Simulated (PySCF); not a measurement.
CH4S, triplet, at the geometry of the source list (a higher spin typed on purpose: for a closed-shell molecule this is an excited state). Base run: CAMB3LYP/def2-SV(P) in PySCF.

The PySCF input:
```python
from pyscf import gto, scf, dft

mol = gto.M(
    atom='''
C    -0.50390000   -0.01360000    0.01140000
S     1.12520000    0.78930000   -0.10180000
H    -0.59580000   -0.52580000    0.96380000
H    -1.23950000    0.78140000   -0.05410000
H    -0.63110000   -0.70500000   -0.81550000
H     1.84520000   -0.32630000   -0.00380000
''',
    basis='def2-sv(p)',
    spin=2,
    verbose=4,
)

mf = dft.UKS(mol)
mf.xc = 'camb3lyp'
mf.kernel()
mf.analyze()
```

Variants of this job, named by their change:

```
change                                                                            ΔE vs base (mEh)  SCF cycles  <S^2>
--------------------------------------------------------------------------------  ----------------  ----------  -----
base                                                                                         0.000          14  2.005
level_shift = 1.0 (with mf.max_cycle = 100)                                                  0.000          66  2.005
conv_tol = 1e-7                                                                              0.000          12  2.005
level_shift = 0.3 (with mf.max_cycle = 100)                                                  0.000          28  2.005
diis_space = 12                                                                              0.000          13  2.005
level_shift = 0.5 (with mf.max_cycle = 100)                                                  0.000          35  2.005
solver = newton                                                                              0.000           -  2.005
diis_space = 20                                                                              0.000          13  2.005
diis_space = 4                                                                               0.000          18  2.005
conv_tol = 1e-4                                                                              0.010           8  2.005
conv_tol_grad = 1e-7                                                                         0.000          18  2.005
init_guess = vsap                                                                            0.000          14  2.005
diis = off; damp = 0.3 (with mf.diis_start_cycle = 200; with mf.max_cycle = 150)             0.000          52  2.005
```

Open shells are given as the SCF converged; they aren't shown to be the lowest states, and a large step between rows can be another state.
